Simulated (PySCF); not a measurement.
Gas-phase reaction: 3 C2HF3 + H2 → CF4 + 5 CHF

Method: PySCF energies plus ideal-gas RRHO corrections (1 bar). † marks an energy on the PBE0/def2-TZVP geometry and frequencies; other levels use their own. MP2 freezes the core. 6-31G* has spherical d functions here. All species are closed-shell singlets. B3LYP is the form with VWN-RPA correlation. CHF: computed as isolated molecules; such fragments, hydroxides, amides, oligomers or adducts are transient or little studied in the gas. MP2 isn't extrapolated to the basis-set limit; its ΔH°(298 K) is 1368.9 kJ in def2-SVP and 1371.6 kJ in def2-TZVPP. The harmonic model lacks anharmonicity and excited electronic states, which grow with temperature; levels with a mode under 35 cm⁻¹ are left out.

ΔH° and ΔS° at 298 K: B3LYP/def2-TZVP† 1313 kJ, 372 J/K; BLYP/def2-TZVP† 1295 kJ, 372 J/K; HF/6-31G* 1083 kJ, 377 J/K; MP2/def2-SVP† 1369 kJ, 372 J/K.

### Question
With the heat capacities included, give log10 K (1 bar) at 500, 800, 1200, 1400, 2000 K from B3LYP/def2-TZVP†, BLYP/def2-TZVP†, HF/6-31G*, MP2/def2-SVP†.

### Answer
```csv
T (K),B3LYP/def2-TZVP†,BLYP/def2-TZVP†,HF/6-31G*,MP2/def2-SVP†
500,-117.8,-115.9,-93.4,-123.6
800,-66.6,-65.4,-51.2,-70.2
1200,-38.3,-37.6,-27.9,-40.8
1400,-30.3,-29.7,-21.4,-32.4
2000,-16.0,-15.6,-9.6,-17.5
```
